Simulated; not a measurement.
Species: C$_{2}$H$_{4}$O$_{2}$, charge 0, singlet. C2H4O2 (methyl formate, SMILES O=COC).
B3LYP-D3(BJ)/def2-TZVP minimum from the program:
```xyz
8

C     -0.9314    -0.0909     0.0015
O     -0.7248    -1.2718    -0.0191
O      0.0010     0.8677     0.0146
H     -1.9259     0.3745     0.0125
C      1.3667     0.4114     0.0025
H      1.9749     1.3108     0.0157
H      1.5676    -0.2028     0.8792
H      1.5619    -0.1729    -0.8956
```

Property: enthalpy of formation at 298 K (by atomisation, with harmonic B3LYP-D3(BJ) thermal terms and the atoms' measured values of the G2/97 table; no spin-orbit terms), in kcal/mol. UHF or UKS for unpaired electrons; spin-orbit terms are left out. CBS(X,Y): correlation extrapolated as X^-3, Hartree-Fock from the larger set. A bracket is a step between two methods taken in the basis named. The functionals are non-relativistic, so their misses hold any scalar relativity. '+ core + X2C': CCSD(T) terms for core correlation (cc-pwCVTZ) and scalar relativity (cc-pVTZ-DK). For partners of very few electrons the exact lower level stands in for a higher one.

Measured: -85.5 kcal/mol, -357.8 kJ/mol (Active Thermochemical Tables 1.112 (ions: stationary electron), as tabulated in the package chemicals); atomic spin-orbit terms, which the calculations lack, would raise the computed values.

Problem. What does PBE/def2-TZVPD give here, and how do the other levels compare?

Solution. PBE gives -110.2 kcal/mol, 24.7 kcal/mol below it. Errors of the others: PBE0/def2-TZVPD 0.3; wB97M-V/def2-TZVPD -1.3; CCSD(T)/CBS(cc-pVTZ,cc-pVQZ) + core + X2C -0.9; CCSD(T)/CBS(cc-pVTZ,cc-pVQZ) + [CCSDT(Q) - CCSD(T)]/cc-pVDZ + core + X2C -1.9 kcal/mol. Nearer than PBE: PBE0/def2-TZVPD, wB97M-V/def2-TZVPD, CCSD(T)/CBS(cc-pVTZ,cc-pVQZ) + core + X2C, CCSD(T)/CBS(cc-pVTZ,cc-pVQZ) + [CCSDT(Q) - CCSD(T)]/cc-pVDZ + core + X2C.
